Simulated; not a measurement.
Input file:

```yaml
crystal:
  periodic: [false, false, false]
  atoms:
    - {symbol: Si, position_ang: [0.000000, 0.000000, 0.000000]}
    - {symbol: N, position_ang: [0.000000, 0.000000, 1.563809]}
basis:
  gaussian: {orbitals: pcseg-2}
total_charge: 1
hamiltonian: {pseudopotentials: {relativity: none}}
correlation: {active_space: {ras: {orbitals: [4, 0, 54], electrons: 8, max_holes: 2, max_particles: 2}, fixed_orbitals: true}}
```

```sh
$ dft run in.yaml --threads 1 --pin off --events-out ev --progress --plain --max-ram 2393MiB
```

Output:

```
406 factors; integrals over basis functions are off by at most 1.4e-3 eV
mean field evaluation 1: about -9309.8475 eV, gradient 8.6e1 eV
mean field evaluation 2: about -9309.8545 eV, gradient 8.6e1 eV
mean field evaluation 4: about -9328.0205 eV, gradient 1.6e1 eV
mean field evaluation 8: about -9329.6119 eV, gradient 1.1e0 eV
mean field evaluation 16: about -9329.7233 eV, gradient 1.6e0 eV
mean field evaluation 32: about -9324.2742 eV, gradient 3.0e1 eV
mean field evaluation 64: about -9330.4314 eV, gradient 2.6e-6 eV
mean field evaluation 96: about -9329.3133 eV, gradient 8.0e0 eV
mean field -9330.43144431 eV, -342.8870311849 hartree, gradient 5.1e-7 eV, S^2 0.000000; 9 other end points of the search recorded, 0 dependent functions left out
reference -9330.43144431 eV, -342.8870311849 hartree; 10, 10 occupied and 54, 54 virtual orbitals, 406 factors
state -9336.43344601 eV, -343.1076006791 hartree
Total energy: -9336.43344601 eV, -343.1076006791 hartree
```

Natural occupations: 1.9707 1.9475 1.9419 1.9327 0.0608 0.0358 0.0286 0.0183 0.0105 0.0082 0.0074 0.0062 0.0058 0.0057 0.0040 0.0024 0.0021 0.0015 0.0014 0.0013 0.0012 0.0007 0.0007 0.0006.

Ran on 1 thread of Arm Neoverse V1, shared host: 2.2 s wall, 0.12 GiB peak host memory.
